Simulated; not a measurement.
# Rock-salt ScN: cohesive energy by level of theory

No measured value is used here.

```json
[
 {"level (code)": "LDA", "value (eV/atom)": "7.66", "cell (Å³/atom)": "10.85"},
 {"level (code)": "PBE", "value (eV/atom)": "___", "cell (Å³/atom)": "11.48"},
 {"level (code)": "rVV10", "value (eV/atom)": "6.80", "cell (Å³/atom)": "11.62"},
 {"level (code)": "PBE0", "value (eV/atom)": "6.32", "cell (Å³/atom)": "11.30"},
 {"level (code)": "Hartree–Fock", "value (eV/atom)": "4.02", "cell (Å³/atom)": "11.87"}
]
```

### Question
Fill in the missing entries.

### Answer

- PBE, value (eV/atom): 6.60

Free atoms are spin-polarised, in the lowest state found; at levels without +SOC their spin–orbit coupling is left out.  PBE0, Hartree–Fock: the free atom's electronic state is in doubt. Each level is taken at its own relaxed cell. Cutoffs and k meshes differ between the levels. The program's density-functional and Hartree–Fock values are scalar-relativistic unless marked +SOC, with PAW data made under PBE.
